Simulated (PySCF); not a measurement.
# SiNH5 (Si(NH2)H3) at 4 levels

Wanted: a comparison of 4 runs (B3LYP/STO-3G, PBE0/STO-3G, SVWN5/STO-3G, wB97X-V/STO-3G) of SiNH5 (Si(NH2)H3). The job is set up through a Python script.

The results are computed with PySCF 2.14.0.

## (1) The molecule

SiNH5 has 7 atoms, charge 0, and is taken as a singlet. SMILES: `[H][Si]([H])([H])N`. The shape is that of a GFN2-xTB optimisation.

Bond lengths: Si1–N2 1.723 Å, N2–H3 1.007 Å, N2–H4 1.007 Å, Si1–H5 1.460 Å, Si1–H6 1.461 Å, Si1–H7 1.472 Å. Angles: Si1–N2–H3 118.6°, Si1–N2–H4 118.6°, N2–Si1–H5 105.0°, N2–Si1–H6 105.1°, N2–Si1–H7 115.3°, H3–N2–H4 109.5°, H5–Si1–H6 113.3°, H5–Si1–H7 109.2°, H6–Si1–H7 109.1°.

## (2) A single-point energy at B3LYP/STO-3G (run 1)

calc.py

```python
from pyscf import gto, dft

mol = gto.M(
    atom=[
    ('Si', (-0.000690, 0.002380, -0.682990)),
    ('N', (0.090660, 0.178690, 1.028560)),
    ('H', (0.707680, -0.428190, 1.543790)),
    ('H', (-0.763660, 0.307400, 1.545850)),
    ('H', (1.387750, -0.009920, -1.135540)),
    ('H', (-0.747920, 1.169350, -1.146100)),
    ('H', (-0.673820, -1.219710, -1.153570)),
],
    charge=0,
    verbose=4,
    basis='sto-3g',
    max_memory=1860,
)

myscf = dft.RKS(mol, xc='b3lyp')
myscf.conv_tol = 1e-10
myscf.grids.level = 5
myscf.kernel()
if not myscf.converged:
    myscf = myscf.newton().run(myscf.mo_coeff, myscf.mo_occ)

e_tot = myscf.e_tot
print('E(%s) = %.9f' % ('B3LYP', e_tot))
```

Launch:

```bash
$ OMP_NUM_THREADS=1 python calc.py
```

Log:

```text
PySCF version 2.14.0

[... 71 lines left out ...]
converged SCF energy = -343.155815601328
E(B3LYP) = -343.155815601
```

Run time: 3.3 s. Hardware: 1 thread of Arm Neoverse V1, shared host; peak memory 0.2 GiB.

## (3) A single-point energy at PBE0/STO-3G (run 2)

run.py

```python
from pyscf import gto, dft

system = gto.Mole()
system.atom = '''
Si    -0.000690     0.002380    -0.682990
N      0.090660     0.178690     1.028560
H      0.707680    -0.428190     1.543790
H     -0.763660     0.307400     1.545850
H      1.387750    -0.009920    -1.135540
H     -0.747920     1.169350    -1.146100
H     -0.673820    -1.219710    -1.153570
'''
system.basis = 'sto-3g'
system.verbose = 3
system.max_memory = 1860
system.build()

myscf = dft.RKS(system, xc='pbe0')
myscf.grids.level = 5
myscf.conv_tol = 1e-10
myscf.kernel()
if not myscf.converged:
    myscf = myscf.newton().run(myscf.mo_coeff, myscf.mo_occ)

energy = myscf.e_tot
print('E(%s) = %.9f' % ('PBE0', energy))
```

Launch:

```bash
$ OMP_NUM_THREADS=1 python run.py
```

Log:

```text
converged SCF energy = -342.968488754264
E(PBE0) = -342.968488754
```

Run time: 3.3 s. Hardware: 1 thread of Arm Neoverse V1, shared host; peak memory 0.2 GiB.

Run 3 isn't shown in full; the table further down has it.

## (4) A single-point energy at wB97X-V/STO-3G (run 4)

calc.py

```python
# Si(NH2)H3
from pyscf import gto, dft

mol = gto.M(
    atom='''
Si  -0.000690   0.002380  -0.682990
N    0.090660   0.178690   1.028560
H    0.707680  -0.428190   1.543790
H   -0.763660   0.307400   1.545850
H    1.387750  -0.009920  -1.135540
H   -0.747920   1.169350  -1.146100
H   -0.673820  -1.219710  -1.153570
''',
    basis='sto-3g',
    charge=0,
    verbose=4,
    max_memory=1860,
)

mf = dft.RKS(mol, xc='wb97x-v')
mf.grids.level = 5
mf.nlcgrids.level = 1
mf.conv_tol = 1e-10
mf.kernel()
if not mf.converged:
    mf = mf.newton().run(mf.mo_coeff, mf.mo_occ)

etot = mf.e_tot
print('E(%s) = %.9f' % ('WB97X-V', etot))
```

Launch:

```bash
$ OMP_NUM_THREADS=1 python calc.py
```

Log:

```text
PySCF version 2.14.0

[... 82 lines left out ...]
converged SCF energy = -343.095388364198
E(WB97X-V) = -343.095388364
```

Run time: 23 s. Hardware: 1 thread of Arm Neoverse V1, shared host; peak memory 0.2 GiB.

## (5) Overview of the runs

```csv
run,level,nlc grid,energy (Eh),dipole moment (D),HOMO energy (eV),LUMO energy (eV),wall time
1,B3LYP/STO-3G,–,-343.155816,1.04,-3.29,8.30,3.3 s
2,PBE0/STO-3G,–,-342.968489,1.05,-3.53,8.69,3.3 s
3,SVWN5/STO-3G,–,-341.449539,1.07,-1.54,7.33,2.3 s
4,wB97X-V/STO-3G,1,-343.095388,1.04,-6.08,11.25,23 s
```

## (6) Summary of results

| quantity | value |
| --- | --- |
| run 4: total energy | -343.09539 Eh |
| run 4: dipole moment | 1.04 D |
| run 4: HOMO energy | -6.08 eV |
| run 4: LUMO energy | 11.25 eV |
| run 4: HOMO–LUMO gap | 17.33 eV |

In words: The dipole moment (its size) runs from 1.04 D (wB97X-V/STO-3G) to 1.07 D (SVWN5/STO-3G). The HOMO–LUMO gap runs from 8.87 eV (SVWN5/STO-3G) to 17.33 eV (wB97X-V/STO-3G). Totals of different functionals can't be ranked against each other. In runs 1, 2, 3, 4 the basis is minimal, so the values are rough. All runs together took 32 s, the longest 23 s.
